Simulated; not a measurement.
System: HO₂, charge 0, doublet. HO2 (SMILES [O]O, doublet).
B3LYP-D3(BJ)/def2-TZVP minimum from the program:
```xyz
3

O      0.0587     0.7153    -0.0516
O      0.0423    -0.6096    -0.0011
H     -0.8076    -0.8455     0.4215
```
Charge 0, spin multiplicity 2.

Quantity: enthalpy of formation at 298 K (by atomisation, with harmonic B3LYP-D3(BJ) thermal terms and the atoms' measured values of the G2/97 table; no spin-orbit terms), in kcal/mol. Open shells are spin-unrestricted; no spin-orbit coupling. CBS(X,Y): correlation extrapolated as X^-3, Hartree-Fock from the larger set (Q,5: extrapolated as (X+1)exp(-9√X)). A bracket is a step between two methods taken in the basis named. Functionals run without relativity, which enters their misses. Double hybrids freeze cores in their MP2 part. '+ core + X2C': CCSD(T) terms for core correlation (cc-pwCVTZ) and scalar relativity (cc-pVTZ-DK). Where a partner has so few electrons that a lower coupled-cluster level is exact, that level stands in.

Measured: 2.9 kcal/mol, 12.3 kJ/mol (Active Thermochemical Tables 1.112 (ions: stationary electron), as tabulated in the package chemicals); atomic spin-orbit terms, which the calculations lack, would raise the computed values.

What does PBE/def2-TZVPD give here, and how do the other levels compare?

PBE gives -16.6 kcal/mol, 19.5 kcal/mol below it. Errors of the others: r2SCAN/def2-TZVPD -4.8; B3LYP/def2-TZVPD -2.0; B2PLYP/def2-TZVPD 2.4; CCSD(T)/CBS(cc-pVQZ,cc-pV5Z) + core + X2C -0.1; CCSD(T)/CBS(cc-pVQZ,cc-pV5Z) + [CCSDT(Q) - CCSD(T)]/cc-pVTZ + [CCSDTQ - CCSDT(Q)]/cc-pVDZ + core + X2C -0.6 kcal/mol. Nearer than PBE: r2SCAN/def2-TZVPD, B3LYP/def2-TZVPD, B2PLYP/def2-TZVPD, CCSD(T)/CBS(cc-pVQZ,cc-pV5Z) + core + X2C, CCSD(T)/CBS(cc-pVQZ,cc-pV5Z) + [CCSDT(Q) - CCSD(T)]/cc-pVTZ + [CCSDTQ - CCSDT(Q)]/cc-pVDZ + core + X2C.
